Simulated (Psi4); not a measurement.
# AlCl2 (SMILES [Cl][Al][Cl]): UB3LYP/aug-cc-pVTZ (sweep point 2)

What is the vertical electron affinity of AlCl2 at UB3LYP/aug-cc-pVTZ (sweep point 2)? 

Program for the calculation: Psi4 1.11.

### 1 The molecule

AlCl2 has 3 atoms, charge 0, and is taken as a doublet. SMILES: `[Cl][Al][Cl]`. Geometry: relaxed at PBE0-D4/def2-TZVP.

Bond lengths: Cl1–Al2 2.102 Å, Al2–Cl3 2.102 Å. Angles: Cl1–Al2–Cl3 118.9°.

### 2 A single-point energy at UB3LYP/aug-cc-pVTZ (sweep point 2)

calc.in

```
memory 1600 MB

molecule {
  0 2
  Cl     1.374800     0.868300     0.838700
  Al    -0.432100     0.520700    -0.177200
  Cl    -0.953600    -1.453800    -0.674700
  symmetry c1
}

set globals {
  basis                aug-cc-pVTZ
  reference            uks
  puream               true
  scf_type             pk
  dft_radial_points    99
  dft_spherical_points 590
  maxiter              150
}

e, wfn = energy("b3lyp", return_wfn=True)
```

Run with:

```bash
$ psi4 calc.in calc.out -n 1
```

calc.out:

```text
[...]
  Running in c1 symmetry.
[...]
  Nuclear repulsion =  153.526194826504110
[...]
  Multiplicity = 2
[...]
  Nalpha       = 24
  Nbeta        = 23
[...]
    Number of basis functions: 150
[...]
   @UKS iter   1: -1162.94316335164103   -2.21368e-01   2.95947e-03 DIIS/ADIIS
[...]
   @UKS iter   8: -1163.03120934616550   -6.40107e-08   3.71235e-07 DIIS
[...]
   @S^2 Observed:                7.515683437E-01
[...]
    Orbital Energies [Eh]
    ---------------------
    Alpha Occupied:
       1A   -101.559600     2A   -101.559591     3A    -56.124289
       4A     -9.465924     5A     -9.465915     6A     -7.226008
       7A     -7.225999     8A     -7.222022     9A     -7.222013
      10A     -7.221496    11A     -7.221487    12A     -4.204748
      13A     -2.759293    14A     -2.757171    15A     -2.755185
      16A     -0.831919    17A     -0.821790    18A     -0.451374
      19A     -0.395340    20A     -0.358679    21A     -0.356408
      22A     -0.341272    23A     -0.334390    24A     -0.238367
    Alpha Virtual:
      25A     -0.076562    26A     -0.011430    27A     -0.003861
[...]
  @UKS Final Energy: -1163.03120934616550
   => Energetics <=
    Nuclear Repulsion Energy =            153.5261948265041099
    One-Electron Energy =               -1914.1081272896717564
    Two-Electron Energy =                 658.1262827525564489
    DFT Exchange-Correlation Energy =     -60.5755596355540931
    Empirical Dispersion Energy =           0.0000000000000000
    VV10 Nonlocal Energy =                  0.0000000000000000
    Total Energy =                      -1163.0312093461654968
[...]
 Multipole Moments:
 ------------------------------------------------------------------------------------
     Multipole            Electronic (a.u.)      Nuclear  (a.u.)        Total (a.u.)
 ------------------------------------------------------------------------------------
 L = 1.  Multiply by 2.5417464519 to convert [e a0] to [Debye]
 Dipole X            :         -0.5111550            0.1098554           -0.4012996
 Dipole Y            :          0.6068111           -0.1303686            0.4764425
 Dipole Z            :          0.0000000           -0.0000000            0.0000000
 Magnitude           :                                                    0.6229276
[...]
```

It took 43 s on 1 thread of INTEL XEON PLATINUM 8581C at 2.30GHz (Emerald Rapids), shared host; peak memory 1.4 GiB.

### 3 The singlet anion at the same level

calc.dat

```
memory 1.6 GB

molecule molecule1 {
  -1 1
  Cl     1.374800     0.868300     0.838700
  Al    -0.432100     0.520700    -0.177200
  Cl    -0.953600    -1.453800    -0.674700
  symmetry c1
}

set basis aug-cc-pVTZ
set reference rks
set puream true
set scf_type pk
set dft_radial_points 99
set dft_spherical_points 590

e = energy("b3lyp")
```

Run with:

```bash
$ psi4 -i calc.dat -o calc.out -n 1
```

calc.out:

```text
[...]
  Running in c1 symmetry.
[...]
  Nuclear repulsion =  153.526194826504110
[...]
  Multiplicity = 1
[...]
  Nalpha       = 24
  Nbeta        = 24
[...]
    Number of basis functions: 150
[...]
   @RKS iter   1: -1162.92960835915915   -2.07813e-01   3.64565e-03 ADIIS/DIIS
[...]
   @RKS iter   7: -1163.09863935354497   -2.84575e-07   9.81775e-07 DIIS
[...]
    Orbital Energies [Eh]
    ---------------------
    Doubly Occupied:
       1A   -101.364157     2A   -101.364149     3A    -55.873950
       4A     -9.272371     5A     -9.272362     6A     -7.030489
       7A     -7.030480     8A     -7.029068     9A     -7.029059
      10A     -7.028298    11A     -7.028289    12A     -3.956397
      13A     -2.510078    14A     -2.508909    15A     -2.506821
      16A     -0.640893    17A     -0.631543    18A     -0.252520
      19A     -0.202379    20A     -0.171665    21A     -0.171608
      22A     -0.158182    23A     -0.151118    24A      0.000530
[...]
  @RKS Final Energy: -1163.09863935354497
   => Energetics <=
    Nuclear Repulsion Energy =            153.5261948265041099
    One-Electron Energy =               -1923.6782979166191581
    Two-Electron Energy =                 667.7997209468467190
    DFT Exchange-Correlation Energy =     -60.7462572102765250
    Empirical Dispersion Energy =           0.0000000000000000
    VV10 Nonlocal Energy =                  0.0000000000000000
    Total Energy =                      -1163.0986393535449679
[...]
 Multipole Moments:
 ------------------------------------------------------------------------------------
     Multipole            Electronic (a.u.)      Nuclear  (a.u.)        Total (a.u.)
 ------------------------------------------------------------------------------------
 L = 1.  Multiply by 2.5417464519 to convert [e a0] to [Debye]
 Dipole X            :          0.5918424            0.1098554            0.7016978
 Dipole Y            :         -0.7020531           -0.1303686           -0.8324217
 Dipole Z            :          0.0000000           -0.0000000            0.0000000
 Magnitude           :                                                    1.0887175
[...]
```

It took 35 s on 1 thread of INTEL XEON PLATINUM 8581C at 2.30GHz (Emerald Rapids), shared host; peak memory 1.4 GiB.

### 4 Summary of results

At UB3LYP/aug-cc-pVTZ (sweep point 2):

| quantity | value |
| --- | --- |
| doublet AlCl2: total energy | -1163.03121 Eh |
| doublet AlCl2: dipole moment | 1.58 D |
| doublet AlCl2: HOMO energy (highest over α and β) | -6.49 eV |
| doublet AlCl2: LUMO energy (lowest over α and β) | -3.73 eV |
| doublet AlCl2: ⟨S²⟩ | 0.752 |
| singlet anion: total energy | -1163.09864 Eh |
| singlet anion: HOMO energy | 0.01 eV |
| singlet anion: LUMO energy | 2.71 eV |
| singlet anion: HOMO–LUMO gap (to an unbound level, set by the basis) | 2.70 eV |
| vertical electron affinity (to the singlet anion) | 1.835 eV |

**Reading.** At fixed nuclei the extra electron is bound by 1.83 eV (177 kJ/mol). The HOMO (singlet anion) lies at positive energy, 0.01 eV; only total energies tell whether the electron is bound.
